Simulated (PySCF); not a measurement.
CH₃F, charge -1, doublet, at the geometry of the source list (a state made from the parent by changing its charge; the spin is typed, not shown lowest) (in this run its highest filled SCF level lies above zero, so its values depend strongly on the basis, on diffuse functions most of all); HF/6-311G** in PySCF.

Here is a job for PySCF.
```python
from pyscf import gto, scf

mol = gto.M(
    atom='''
C    -0.068600    0.010300    0.007200
F     1.272400   -0.191100   -0.132900
H    -0.326100   -0.144400    1.055800
H    -0.290900    1.033000   -0.300300
H    -0.586800   -0.707800   -0.629800
''',
    basis='6-311g**',
    charge=-1,
    spin=1,
    verbose=4,
)

mf = scf.UHF(mol)
mf.kernel()
```

Question: Write the output that PySCF gives for this input, abridged.

Answer: 
```
PySCF version 2.14.0

[INPUT] verbose = 4
[INPUT] num. atoms = 5
[INPUT] num. electrons = 19
[INPUT] charge = -1
[INPUT] spin (= nelec alpha-beta = 2S) = 1
[INPUT] symmetry False subgroup None
[INPUT] Mole.unit = angstrom
[INPUT] Symbol           X                Y                Z      unit          X                Y                Z       unit  Magmom
[INPUT]  1 C     -0.068600000000   0.010300000000   0.007200000000 AA   -0.129635212145   0.019464179083   0.013606028097 Bohr   0.0
[INPUT]  2 F      1.272400000000  -0.191100000000  -0.132900000000 AA    2.404487520897  -0.361126662404  -0.251144601955 Bohr   0.0
[INPUT]  3 H     -0.326100000000  -0.144400000000   1.055800000000 AA   -0.616239689221  -0.272876452387   1.995172842316 Bohr   0.0
[INPUT]  4 H     -0.290900000000   1.033000000000  -0.300300000000 AA   -0.549721329636   1.952087086676  -0.567484755207 Bohr   0.0
[INPUT]  5 H     -0.586800000000  -0.707800000000  -0.629800000000 AA   -1.108891289895  -1.337548150967  -1.190149513251 Bohr   0.0

nuclear repulsion = 37.7476420864352
number of shells = 28
number of NR pGTOs = 86
number of NR cGTOs = 54
basis = 6-311g**
ecp = {}

******** <class 'pyscf.scf.uhf.UHF'> ********
method = UHF
initial guess = minao
damping factor = 0
level_shift factor = 0
DIIS = <class 'pyscf.scf.diis.CDIIS'>
diis_start_cycle = 1
diis_space = 8
diis_damp = 0
SCF conv_tol = 1e-09
SCF conv_tol_grad = None
SCF max_cycles = 50
direct_scf = True
direct_scf_tol = 1e-13
number electrons alpha = 10  beta = 9
Set gradient conv threshold to 3.16228e-05
init E= -139.074052321245

cycle= 1 E= -138.890533175865  delta_E= 0.184  |g|= 0.295  |ddm|= 6.49
cycle= 2 E= -138.916154016217  delta_E= -0.0256  |g|= 0.167  |ddm|= 0.453
cycle= 3 E= -138.924045520205  delta_E= -0.00789  |g|= 0.0242  |ddm|= 0.242
cycle= 4 E= -138.924518113671  delta_E= -0.000473  |g|= 0.00518  |ddm|= 0.127
cycle= 5 E= -138.924548515287  delta_E= -3.04e-05  |g|= 0.00161  |ddm|= 0.0296
cycle= 6 E= -138.924551427331  delta_E= -2.91e-06  |g|= 0.00063  |ddm|= 0.00753
cycle= 7 E= -138.924551997528  delta_E= -5.7e-07  |g|= 0.000279  |ddm|= 0.00266
cycle= 8 E= -138.924552204738  delta_E= -2.07e-07  |g|= 0.000107  |ddm|= 0.00291
cycle= 9 E= -138.924552245363  delta_E= -4.06e-08  |g|= 2.87e-05  |ddm|= 0.00207
cycle= 10 E= -138.924552248668  delta_E= -3.3e-09  |g|= 8.11e-06  |ddm|= 0.000699
cycle= 11 E= -138.924552248989  delta_E= -3.21e-10  |g|= 3.61e-06  |ddm|= 0.000216
Extra cycle  E= -138.924552249031  delta_E= -4.25e-11  |g|= 2.38e-06  |ddm|= 5.33e-05
converged SCF energy = -138.924552249031  <S^2> = 0.75421952  2S+1 = 2.0042151
```
